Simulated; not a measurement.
# CH2BP: structure from calculated spectroscopic constants

These gas-phase data were calculated for one isomer of CH2BP at B3LYP-D3(BJ)/def2-SVP (harmonic, unscaled wavenumbers; equilibrium rotational constants with average atomic masses):

| Property | Result |
| --- | --- |
| rotational constants | 28.25, 12.77, 8.795 GHz |
| all wavenumbers above 1500 cm⁻¹ | 3210, 2718 |
| dipole moment | 0.67 D (PBE0/def2-TZVPD) |

Candidates:

(1) `BC#P`, a singlet
(2) `B1C=P1`, a singlet

Question: Assign the data to one candidate and say why.

Answer: Candidate (2). The band at 3210 cm⁻¹ lies where the C–H stretch is expected; (1) has no mode between 2750 and 3290 cm⁻¹.

The same quantities for all candidates:

```
     rotational constants (GHz)  wavenumbers above 1500 cm⁻¹  dipole (D)  E above the lowest, B3LYP-D3(BJ)/def2-SVP (kcal/mol)
(1)         230.3, 5.317, 5.197             2652, 2566, 1556        0.50                                                   7.9
(2)         28.25, 12.77, 8.795                   3210, 2718        0.67                                                   0.0
```

Harmonic stretches to hydrogen usually lie a few per cent above observed fundamentals. Programs: an electronic-structure code.

Timing: 6 timed runs behind this (inputs of 5 atoms) needed 6.6 to 58 s of wall time each (median 15 s), on one thread of AMD EPYC (Zen 3). Launch command: `dft run input.yaml --threads 1 --pin off --max-ram 2610MiB --events-out events.jsonl --progress --plain --runs-dir runs`. The hosts were shared, so the times are rough. The program was a development build.
